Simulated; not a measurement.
## Cubic perovskite BaSnO₃: elastic constant C44 by level of theory

No measured value is used here.

```csv
level (code),value (GPa),cell (Å³/atom)
LDA,99.9,13.61
PBE,89.7,14.56
PBEsol,94.7,14.01
r²SCAN,104,14.10
HSE06,104,14.00
PBE0,104,13.99
```

LDA, PBE, PBEsol, r²SCAN, HSE06, PBE0: the relaxation could not lower the start's symmetry, so the cell can be a saddle point above a distorted one. Each level is taken at its own relaxed cell. Cutoffs differ between the levels. The program's density-functional and Hartree–Fock values are scalar-relativistic unless marked +SOC, with PAW data made under PBE.

The program is a quantum-chemistry and plane-wave code.
